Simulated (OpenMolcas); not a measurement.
# C2H3N (isocyanomethane), step by step

Aim: a series of 8 runs (HF/ANO-L-VDZP, CASSCF(8,8)/ANO-L-VDZP, CASPT2(8,8)/ANO-L-VDZP) of C2H3N (isocyanomethane). The setting varied is the number of roots. 

The calculation is run with OpenMolcas 26.06.

## Step 1: The system as given

C2H3N: 6 atoms, total charge 0, spin state singlet. SMILES: `[C-]#[N+]C`. The coordinates come from a PBE0-D4/def2-TZVP relaxation.

Bond lengths: C1–N2 1.164 Å, N2–C3 1.409 Å, C3–H4 1.091 Å, C3–H5 1.091 Å, C3–H6 1.091 Å. Angles: C1–N2–C3 180.0°, N2–C3–H4 109.9°, N2–C3–H5 109.9°, N2–C3–H6 109.9°, H4–C3–H5 109.1°, H4–C3–H6 109.1°, H5–C3–H6 109.1°.

## Step 2: A single-point energy at HF/ANO-L-VDZP (RICD fitting) (run 1)

File step1.input:

```
* C2H3N Hartree-Fock
&GATEWAY
Coord
6
bohr
C      1.51072265    -3.25637606     1.67059348
N      0.67124962    -1.44715227     0.74239781
C     -0.34491281     0.74339936    -0.38138453
H     -2.13686451     0.29526971    -1.29640881
H      0.96536659     1.47993901    -1.79202728
H     -0.66558044     2.18492024     1.05681044
Basis=ANO-L-VDZP
Group=NoSym
RICD
&SEWARD
&SCF
PrOrbitals=1 1
```

Launch:

```
$ export MOLCAS_MEM=1860
$ pymolcas step1.input > step1.log
```

What it wrote, cut to the lines that bear on the results:

```text
--- Start Module: gateway ---
[...]
--- Stop Module: gateway /rc=_RC_ALL_IS_WELL_ ---
--- Start Module: seward ---
[...]
      Basis functions           57
--- Stop Module: seward /rc=_RC_ALL_IS_WELL_ ---
--- Start Module: scf ---
[...]
       Convergence after  11 Iterations
[...]
::    Total SCF energy                               -131.9286863132
[...]
      Total spin, S                                     0.0000000000
[...]
      Total electronic charge=   22.000000
      Total            charge=   -0.000000
[...]
      Dipole Moment (debye):
      Origin of the operator (angstrom)=    0.2778   -0.5989    0.3072
                   X= -1.3816E+00               Y=  2.9783E+00               Z= -1.5279E+00           Total=  3.6213E+00
      Quadrupole Moment (debye*angstrom):
[...]
--- Stop Module: scf /rc=_RC_ALL_IS_WELL_ ---
[...]
```

It took 2.5 s on 1 thread of Arm Neoverse V2, shared host; peak memory 0.084 GiB.

## Step 3: The energy at CASSCF(8,8)/ANO-L-VDZP (RICD fitting) (run 2)

File step2.inp:

```
* C2H3N CASSCF
>>> EXPORT MOLCAS_PRINT=2

&gateway
  coord
  6
  bohr
  C      1.51072265    -3.25637606     1.67059348
  N      0.67124962    -1.44715227     0.74239781
  C     -0.34491281     0.74339936    -0.38138453
  H     -2.13686451     0.29526971    -1.29640881
  H      0.96536659     1.47993901    -1.79202728
  H     -0.66558044     2.18492024     1.05681044
  basis
  ANO-L-VDZP
  group
  NoSym
  ricd

&seward

&rasscf
  fileorb
  $CurrDir/step1.ScfOrb
  spin
  1
  nactel
  8 0 0
  inactive
  7
  ras2
  8
  orblisting
  Nothing
  orbappear
  Compact
```

Launch:

```
$ export MOLCAS_MEM=1860
$ pymolcas step2.inp > step2.log
```

What it wrote, cut to the lines that bear on the results:

```text
--- Start Module: gateway ---
[...]
--- Stop Module: gateway /rc=_RC_ALL_IS_WELL_ ---
--- Start Module: seward ---
[...]
      Basis functions           57
--- Stop Module: seward /rc=_RC_ALL_IS_WELL_ ---
--- Start Module: rasscf ---
[...]
      Number of active orbitals                  8
[...]
      Spin quantum number                      0.0
[...]
      Active orbitals                            8
[...]
      Number of CSFs                          1764
[...]
      Number of root(s) required                 1
[...]
 ###    WARNING: Large orbital rotation.                                     ###
 ###############################################################################
      Molecular orbital  12 of symmetry 1 MO space 2  weight is    0.450808
[...]
 ###    WARNING: Large orbital rotation.                                     ###
 ###############################################################################
      Molecular orbital  15 of symmetry 1 MO space 2  weight is    0.235681
[...]
      Convergence after 27 iterations
[...]
      printout of CI-coefficients larger than  0.05 for root  1
      energy=    -132.049508
      conf/sym  11111111     Coeff  Weight
             1  22220000  -0.96824 0.93749
            35  22ud0u0d   0.05473 0.00300
            46  2u2d00ud  -0.05480 0.00300
            60  22020200   0.10729 0.01151
            72  2ud20ud0  -0.09431 0.00889
            93  20220020   0.10747 0.01155
[...]
      Natural orbitals and occupation numbers for root  1
      sym 1:   1.982947   1.952021   1.951626   1.984140   0.017457   0.047930   0.047756   0.016124
      ************************************************************************************************************************
      *                                                    Final results                                                     *
[...]
::    RASSCF root number  1 Total energy:   -132.04950772
[...]
      Total electronic charge=   22.000000
      Total            charge=   -0.000000
[...]
      Dipole Moment (debye):
      Origin of the operator (angstrom)=    0.2778   -0.5989    0.3072
                   X= -1.6211E+00               Y=  3.4488E+00               Z= -1.7562E+00           Total=  4.1960E+00
      Quadrupole Moment (debye*angstrom):
[...]
--- Stop Module: rasscf /rc=_RC_ALL_IS_WELL_ ---
[...]
```

It took 4.8 s on 1 thread of Arm Neoverse V2, shared host; peak memory 0.084 GiB.

Runs 3 to 6 aren't shown in full; the table further down has their settings and results.

## Step 4: The excited states at CASPT2(8,8)/ANO-L-VDZP (RICD fitting, ipea shift 0.25 Eh, pt2 variant MS, 6 states averaged) (run 7)

File step7.inp:

```
&gateway
 coord
 6
 bohr
 C      1.51072265    -3.25637606     1.67059348
 N      0.67124962    -1.44715227     0.74239781
 C     -0.34491281     0.74339936    -0.38138453
 H     -2.13686451     0.29526971    -1.29640881
 H      0.96536659     1.47993901    -1.79202728
 H     -0.66558044     2.18492024     1.05681044
 basis=ANO-L-VDZP
 group=NoSym
 ricd

&seward

&rasscf
 fileorb=$CurrDir/step2.RasOrb
 spin=1
 nactel=8 0 0
 inactive=7
 ras2=8
 ciroot=6 6 1
 orblisting=Nothing
 orbappear=Compact

&caspt2
 multistate=all
 imaginary=0.2
```

Launch:

```
$ export MOLCAS_MEM=1860
$ pymolcas step7.inp > step7.log
```

What it wrote, cut to the lines that bear on the results:

```text
[...]
      Basis functions           57
[...]
--- Start Module: rasscf ---
[...]
      Number of active orbitals                  8
[...]
      Spin quantum number                      0.0
[...]
      Active orbitals                            8
[...]
      Number of CSFs                          1764
[...]
      Number of root(s) required                 6
[...]
      Convergence after 41 iterations
[...]
      printout of CI-coefficients larger than  0.05 for root  1
      energy=    -132.029700
      conf/sym  11111111     Coeff  Weight
             1  22220000   0.96644 0.93400
            20  22200200  -0.06739 0.00454
            23  22200020  -0.06503 0.00423
            59  2202ud00   0.05009 0.00251
            60  22020200  -0.09434 0.00890
            72  2ud20ud0   0.08955 0.00802
[...]
      Natural orbitals and occupation numbers for root  1
      sym 1:   1.987423   1.953596   1.949035   1.975198   0.002624   0.059367   0.056294   0.016463
      Natural orbitals and occupation numbers for root  2
      sym 1:   1.981126   1.928853   1.970285   1.000612   0.010044   1.021916   0.071935   0.015229
      Natural orbitals and occupation numbers for root  3
      sym 1:   1.982211   1.885224   1.928807   1.087733   0.006264   0.151053   0.943266   0.015442
      Natural orbitals and occupation numbers for root  4
      sym 1:   1.988762   1.122922   1.961097   1.850160   0.008700   0.879847   0.174542   0.013970
      Natural orbitals and occupation numbers for root  5
      sym 1:   1.988640   1.528078   1.469716   1.941521   0.006033   0.554261   0.498642   0.013109
      Natural orbitals and occupation numbers for root  6
      sym 1:   1.988642   1.948026   1.048929   1.952159   0.002886   0.084149   0.962474   0.012735
      ************************************************************************************************************************
      *                                                    Final results                                                     *
[...]
::    RASSCF root number  1 Total energy:   -132.02970050
::    RASSCF root number  2 Total energy:   -131.70430849
[...]
      Total electronic charge=   22.000000
      Total            charge=   -0.000000
[...]
::    MS-CASPT2 Root  3     Total energy:   -132.03002405
::    MS-CASPT2 Root  4     Total energy:   -132.01208297
::    MS-CASPT2 Root  5     Total energy:   -132.00666671
::    MS-CASPT2 Root  6     Total energy:   -132.00450585
[...]
```

Run time: 22 s. Hardware: 1 thread of Arm Neoverse V2, shared host; peak memory 0.084 GiB.

The roots found:

```csv
excited state,energy (eV)
1,8.206
2,8.238
3,8.727
4,8.874
5,8.933
```

## Step 5: The vertical excitations at CASPT2(8,8)/ANO-L-VDZP (RICD fitting, ipea shift 0.25 Eh, pt2 variant MS, 8 states averaged) (run 8)

File step8.input:

```
* C2H3N CASPT2

&GATEWAY
 Coord
 6
 bohr
 C      1.51072265    -3.25637606     1.67059348
 N      0.67124962    -1.44715227     0.74239781
 C     -0.34491281     0.74339936    -0.38138453
 H     -2.13686451     0.29526971    -1.29640881
 H      0.96536659     1.47993901    -1.79202728
 H     -0.66558044     2.18492024     1.05681044
 Basis = ANO-L-VDZP
 Group = NoSym
 RICD

&SEWARD

&RASSCF
 FileOrb = $CurrDir/step2.RasOrb
 Spin = 1
 Nactel = 8 0 0
 Inactive = 7
 Ras2 = 8
 CIRoot = 8 8 1
 OrbListing = Nothing
 OrbAppear = Compact

&CASPT2
 Multistate = all
 Imaginary = 0.2
```

Launch:

```
$ export MOLCAS_MEM=1860
$ pymolcas step8.input > step8.log
```

What it wrote, cut to the lines that bear on the results:

```text
[...]
      Basis functions           57
[...]
      Number of active orbitals                  8
[...]
      Spin quantum number                      0.0
[...]
      Active orbitals                            8
[...]
      Number of CSFs                          1764
[...]
      Number of root(s) required                 8
[...]
      Convergence after 35 iterations
[...]
      Natural orbitals and occupation numbers for root  1
      sym 1:   1.987926   1.950636   1.951856   1.974177   0.016186   0.058658   0.059430   0.001131
      Natural orbitals and occupation numbers for root  2
      sym 1:   1.983305   1.918431   1.916507   1.082937   0.015351   0.083966   0.081794   0.917707
      Natural orbitals and occupation numbers for root  3
      sym 1:   1.981442   1.925899   1.975097   1.004065   0.014538   1.022431   0.075202   0.001325
[...]
      Natural orbitals and occupation numbers for root  5
      sym 1:   1.989663   1.474734   1.512682   1.974772   0.012491   0.535748   0.498733   0.001177
      Natural orbitals and occupation numbers for root  6
      sym 1:   1.989607   1.512081   1.490143   1.940994   0.012396   0.538169   0.515343   0.001266
      Natural orbitals and occupation numbers for root  7
      sym 1:   1.989620   1.520394   1.481649   1.941158   0.012397   0.507818   0.545906   0.001059
      Natural orbitals and occupation numbers for root  8
      sym 1:   1.987811   1.958127   0.996653   1.947162   0.014718   0.043693   0.052535   0.999300
      ************************************************************************************************************************
      *                                                    Final results                                                     *
[...]
::    RASSCF root number  1 Total energy:   -132.01675784
::    RASSCF root number  2 Total energy:   -131.70258413
[...]
      Total electronic charge=   22.000000
      Total            charge=   -0.000000
[...]
      Dipole Moment (debye):
      Origin of the operator (angstrom)=    0.2778   -0.5989    0.3072
                   X=  7.1988E-01               Y= -1.5338E+00               Z=  7.8195E-01           Total=  1.8661E+00
      Quadrupole Moment (debye*angstrom):
[...]
::    MS-CASPT2 Root  5     Total energy:   -132.01234303
::    MS-CASPT2 Root  6     Total energy:   -132.00605934
::    MS-CASPT2 Root  7     Total energy:   -132.00573625
::    MS-CASPT2 Root  8     Total energy:   -131.97698695
[...]
```

Wall time 28 s (1 thread of Arm Neoverse V2, shared host); peak memory 0.084 GiB.

The roots found:

```csv
excited state,energy (eV)
1,8.263
2,8.274
3,8.288
4,8.722
5,8.893
6,8.902
7,9.684
```

## Step 6: Overview of the runs

```csv
run,level,number of roots,active rule,energy (Eh),dipole moment (D) of the reference,wall time
1,HF/ANO-L-VDZP (RICD fitting),–,–,-131.928686,3.62,2.5 s
2,"CASSCF(8,8)/ANO-L-VDZP (RICD fitting)",1,frontier window,-132.049508,4.20,4.8 s
3,"CASPT2(8,8)/ANO-L-VDZP (RICD fitting, ipea shift 0.25 Eh, pt2 variant SS)",1,frontier window,-132.331541,4.20,4.8 s
4,"CASPT2(8,8)/ANO-L-VDZP (RICD fitting, ipea shift 0.25 Eh, pt2 variant MS, 2 states averaged)",2,frontier window,-132.331583,4.28,8.4 s
5,"CASPT2(8,8)/ANO-L-VDZP (RICD fitting, ipea shift 0.25 Eh, pt2 variant MS, 3 states averaged)",3,frontier window,-132.332022,4.45,9.6 s
6,"CASPT2(8,8)/ANO-L-VDZP (RICD fitting, ipea shift 0.25 Eh, pt2 variant MS, 4 states averaged)",4,frontier window,-132.331987,4.47,12 s
7,"CASPT2(8,8)/ANO-L-VDZP (RICD fitting, ipea shift 0.25 Eh, pt2 variant MS, 6 states averaged)",6,frontier window,-132.332781,4.19,22 s
8,"CASPT2(8,8)/ANO-L-VDZP (RICD fitting, ipea shift 0.25 Eh, pt2 variant MS, 8 states averaged)",8,frontier window,-132.332861,4.59,28 s
```

## Step 7: Summary of results

| quantity | value |
| --- | --- |
| run 8, CASPT2(8,8)/ANO-L-VDZP: energy of the lowest of 8 roots | -132.33286 Eh |
| run 8, CASPT2(8,8)/ANO-L-VDZP: dipole moment (CASSCF density) | 4.59 D |
| run 8, CASPT2(8,8)/ANO-L-VDZP: lowest excitation energy within this active space | 8.26 eV |

**Reading.** Below the HF energy at the same shape and in the same basis (ANO-L-VDZP): CASSCF(8,8) -120.8 mEh; CASPT2(8,8) -402.9 mEh. Active-space methods hold only the correlation inside their space unless a perturbation or CI step follows. All runs together took 92 s, the longest 28 s.
